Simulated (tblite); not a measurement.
Record of a relaxation.

C5H6F (doublet state).
Atom-mapped SMILES: `[CH3:1][C:2]([F:3])[C:4]1=[CH:5][CH2:6]1` (hydrogens: H7, H8, H9 on C1; H10 on C5; H11, H12 on C6)
Bond orders are those of one Lewis drawing.

Computed with GFN2-xTB (tblite), gas phase: L-BFGS steps from a force-field or distance-geometry start until the largest atomic force falls under 0.01 eV/Å. 9 of its 119 geometries are shown.

Step 0: E = -498.0193 eV, largest atomic force 3.703 eV/Å
```
atom  x, y, z in Å  |  force x, y, z in eV/Å
C1     -1.771    0.090    0.325   -1.527  -0.007   0.963
C2     -0.827   -0.847   -0.337    2.497   2.733  -0.066
F3     -0.916   -0.643   -1.700   -0.277  -0.820  -0.092
C4      0.559   -0.455    0.061    1.225  -3.190   0.970
C5      1.791   -0.759    0.528   -2.195  -0.261  -0.822
C6      1.515    0.669    0.213    0.424   1.504  -0.272
H7     -1.651    1.152   -0.029   -0.086  -0.977   0.100
H8     -1.649    0.103    1.442   -0.142  -0.190  -1.099
H9     -2.795   -0.274    0.059    0.508   0.611   0.387
H10     2.523   -1.486    0.878   -0.682   0.714  -0.303
H11     1.889    1.075   -0.764   -0.118   0.126   1.172
H12     1.333    1.374    1.062    0.374  -0.243  -0.938
```

Step 15: E = -498.9147 eV, largest atomic force 0.845 eV/Å
```
atom  x, y, z in Å  |  force x, y, z in eV/Å
C1     -1.848    0.185    0.262   -0.045  -0.052   0.216
C2     -0.722   -0.460   -0.462    0.060  -0.141  -0.494
F3     -1.066   -1.289   -1.513    0.155   0.200   0.729
C4      0.600   -0.378   -0.062    0.106   0.013   0.075
C5      1.789   -0.737    0.405   -0.420  -0.623  -0.386
C6      1.638    0.709    0.278   -0.256   0.171  -0.068
H7     -1.995    1.260    0.152    0.241   0.073  -0.497
H8     -1.649    0.056    1.325   -0.181  -0.137   0.174
H9     -2.782   -0.309   -0.005    0.102   0.002   0.000
H10     2.421   -1.491    0.777    0.183  -0.368  -0.018
H11     2.124    1.155   -0.582   -0.076   0.472   0.201
H12     1.492    1.300    1.163    0.133   0.391   0.069
```

Step 30: E = -499.3630 eV, largest atomic force 0.482 eV/Å
```
atom  x, y, z in Å  |  force x, y, z in eV/Å
C1     -1.881    0.234    0.191    0.042  -0.064  -0.042
C2     -0.699   -0.487   -0.349    0.005  -0.046   0.114
F3     -0.964   -1.717   -0.875   -0.135  -0.021   0.013
C4      0.600   -0.212   -0.110   -0.075  -0.065   0.023
C5      1.847   -0.714    0.079   -0.074  -0.030   0.052
C6      1.646    0.742    0.363    0.265  -0.081  -0.065
H7     -1.894    1.278   -0.101    0.034   0.114  -0.062
H8     -1.823    0.186    1.283   -0.189   0.085  -0.037
H9     -2.797   -0.251   -0.141    0.041   0.027  -0.001
H10     2.283   -1.642    0.376    0.258   0.392  -0.111
H11     2.076    1.448   -0.357   -0.236  -0.188   0.270
H12     1.607    1.135    1.381    0.064  -0.122  -0.153
```

Step 44: E = -499.5774 eV, largest atomic force 0.164 eV/Å
```
atom  x, y, z in Å  |  force x, y, z in eV/Å
C1     -1.885    0.286    0.135   -0.037   0.022  -0.005
C2     -0.724   -0.606   -0.129   -0.080   0.058   0.029
F3     -1.094   -1.846   -0.555    0.153  -0.047  -0.003
C4      0.586   -0.338    0.037    0.095  -0.062  -0.070
C5      1.897   -0.696   -0.013   -0.066  -0.148   0.024
C6      1.613    0.684    0.426   -0.109   0.046   0.077
H7     -1.735    1.272   -0.299    0.064   0.023   0.015
H8     -2.052    0.410    1.208    0.024   0.006  -0.016
H9     -2.777   -0.162   -0.299    0.028   0.028   0.019
H10     2.623   -1.469   -0.025   -0.027   0.039  -0.083
H11     1.827    1.526   -0.223   -0.033  -0.028  -0.098
H12     1.722    0.937    1.475   -0.013   0.064   0.112
```

Step 59: E = -499.5945 eV, largest atomic force 0.030 eV/Å
```
atom  x, y, z in Å  |  force x, y, z in eV/Å
C1     -1.870    0.293    0.126   -0.009   0.016   0.004
C2     -0.730   -0.635   -0.096   -0.004  -0.007  -0.029
F3     -1.084   -1.884   -0.509    0.003   0.010   0.026
C4      0.580   -0.365    0.070    0.004  -0.015  -0.007
C5      1.889   -0.709    0.035    0.014  -0.009  -0.005
C6      1.584    0.678    0.452    0.011  -0.008  -0.004
H7     -1.660    1.266   -0.314    0.011   0.013   0.009
H8     -2.054    0.440    1.191   -0.002  -0.007   0.013
H9     -2.769   -0.121   -0.325    0.009  -0.006  -0.009
H10     2.642   -1.429   -0.158   -0.006   0.018   0.009
H11     1.782    1.502   -0.228   -0.008   0.003  -0.012
H12     1.690    0.964    1.495   -0.024  -0.009   0.006
```

Step 74: E = -499.5967 eV, largest atomic force 0.069 eV/Å
```
atom  x, y, z in Å  |  force x, y, z in eV/Å
C1     -1.856    0.297    0.130    0.018   0.003  -0.001
C2     -0.730   -0.646   -0.103    0.006  -0.004  -0.002
F3     -1.103   -1.900   -0.482   -0.007   0.000   0.001
C4      0.583   -0.381    0.046   -0.032   0.033   0.052
C5      1.895   -0.710    0.039    0.035   0.005  -0.035
C6      1.568    0.679    0.436   -0.027  -0.014  -0.001
H7     -1.609    1.283   -0.261   -0.013  -0.018   0.003
H8     -2.060    0.403    1.198   -0.023  -0.024  -0.027
H9     -2.753   -0.080   -0.359    0.027   0.029   0.017
H10     2.660   -1.421   -0.140   -0.009   0.018   0.006
H11     1.762    1.503   -0.245    0.017  -0.034   0.005
H12     1.643    0.971    1.480    0.007   0.006  -0.017
```

Step 88: E = -499.6032 eV, largest atomic force 0.086 eV/Å
```
atom  x, y, z in Å  |  force x, y, z in eV/Å
C1     -1.861    0.293    0.130    0.000   0.015   0.035
C2     -0.733   -0.648   -0.085    0.003   0.037   0.026
F3     -1.104   -1.918   -0.401   -0.013  -0.041  -0.037
C4      0.577   -0.375    0.066    0.037  -0.053  -0.057
C5      1.889   -0.709    0.030    0.002   0.039   0.022
C6      1.575    0.689    0.401    0.009   0.026   0.017
H7     -1.545    1.310   -0.090   -0.009  -0.005  -0.010
H8     -2.186    0.256    1.172   -0.080   0.012   0.027
H9     -2.710    0.022   -0.498    0.073  -0.003   0.009
H10     2.657   -1.423   -0.117   -0.007  -0.036  -0.018
H11     1.758    1.496   -0.302    0.008  -0.003  -0.053
H12     1.684    1.007    1.433   -0.022   0.012   0.039
```

Step 103: E = -499.6157 eV, largest atomic force 0.120 eV/Å
```
atom  x, y, z in Å  |  force x, y, z in eV/Å
C1     -1.870    0.288    0.156   -0.043   0.006   0.001
C2     -0.730   -0.644   -0.031   -0.030  -0.023  -0.005
F3     -1.102   -1.922   -0.328    0.016   0.015   0.018
C4      0.584   -0.367    0.073   -0.015  -0.008   0.016
C5      1.894   -0.712    0.047   -0.011  -0.016  -0.004
C6      1.592    0.705    0.352   -0.007  -0.006  -0.018
H7     -1.510    1.314    0.173   -0.033  -0.062   0.027
H8     -2.397    0.073    1.093    0.071   0.033  -0.091
H9     -2.589    0.163   -0.657    0.058   0.024   0.048
H10     2.646   -1.443   -0.103   -0.014   0.023   0.010
H11     1.777    1.464   -0.403   -0.002   0.022   0.020
H12     1.705    1.079    1.366    0.008  -0.008  -0.022
```

Step 118: E = -499.6196 eV, largest atomic force 0.005 eV/Å
```
atom  x, y, z in Å  |  force x, y, z in eV/Å
C1     -1.864    0.287    0.166    0.001   0.000  -0.003
C2     -0.732   -0.658    0.004    0.002  -0.002  -0.001
F3     -1.109   -1.943   -0.250   -0.002  -0.001  -0.001
C4      0.582   -0.376    0.083    0.000   0.002  -0.001
C5      1.893   -0.711    0.042    0.001   0.003   0.001
C6      1.585    0.712    0.312    0.001   0.000   0.002
H7     -1.486    1.284    0.367    0.000  -0.001   0.002
H8     -2.509   -0.030    0.987   -0.003   0.001   0.004
H9     -2.474    0.306   -0.739   -0.001   0.000  -0.002
H10     2.650   -1.440   -0.084    0.001  -0.002  -0.001
H11     1.749    1.456   -0.463    0.000  -0.002  -0.001
H12     1.717    1.112    1.313    0.000   0.000  -0.001
```

Question: Summarise the path.

Answer: The energy falls by 36.91 kcal/mol from step 0 to step 118; nine tenths of that is first reached at step 35. It rises by more than 0.2 meV at steps 16, 87, 90, 93, 96 and 99. The largest force goes from 3.703 to 0.005 eV/Å. Among the bonds C2–C4 changes most, from 1.494 to 1.346 Å; the atoms move by 0.818 Å rms after alignment.

Question: Follow the three bonds and two angles with the largest change from start to end.

Answer: 
```
step  E above end (kcal/mol)  largest force (eV/Å)  C2–C4 (Å)  C1–H7 (Å)  C6–H11 (Å)  C1–C2–C4 (°)  F3–C2–C4 (°)
   0                   36.91                 3.703      1.494      1.126       1.122         107.8         106.5
   5                   22.19                 0.393      1.408      1.092       1.084         117.7         114.4
  10                   20.19                 0.459      1.407      1.101       1.085         120.3         116.3
  15                   16.26                 0.845      1.383      1.090       1.084         123.9         119.6
  21                   12.55                 0.650      1.374      1.083       1.091         122.1         119.5
  26                    8.38                 0.512      1.351      1.092       1.079         126.2         118.4
  31                    5.54                 0.491      1.350      1.084       1.099         127.1         115.6
  36                    2.68                 0.629      1.342      1.093       1.078         126.9         116.5
  41                    1.33                 0.262      1.350      1.091       1.091         128.5         117.5
  46                    0.82                 0.142      1.349      1.086       1.086         128.4         118.4
  51                    0.65                 0.069      1.346      1.090       1.085         127.7         117.8
  56                    0.59                 0.044      1.348      1.089       1.087         127.2         118.2
  62                    0.57                 0.037      1.348      1.088       1.086         127.0         118.4
  67                    0.55                 0.018      1.347      1.089       1.086         126.9         118.4
  72                    0.54                 0.040      1.347      1.088       1.086         126.7         118.5
  77                    0.51                 0.048      1.347      1.088       1.086         126.1         119.1
  82                    0.49                 0.078      1.347      1.088       1.086         125.7         119.1
  87                    0.45                 0.312      1.347      1.095       1.086         126.2         118.8
  92                    0.27                 0.067      1.347      1.085       1.086         126.4         118.7
  97                    0.18                 0.044      1.347      1.086       1.087         126.9         118.6
 103                    0.09                 0.120      1.347      1.088       1.086         127.6         118.5
 108                    0.03                 0.049      1.346      1.087       1.087         126.9         118.7
 113                    0.01                 0.041      1.346      1.086       1.086         127.2         118.6
 118                    0.00                 0.005      1.346      1.085       1.086         127.2         118.6
```

The cost below is that of the whole relaxation. The run took 0.39 s on one thread of an Arm Neoverse V2, no GPU, on a shared host.
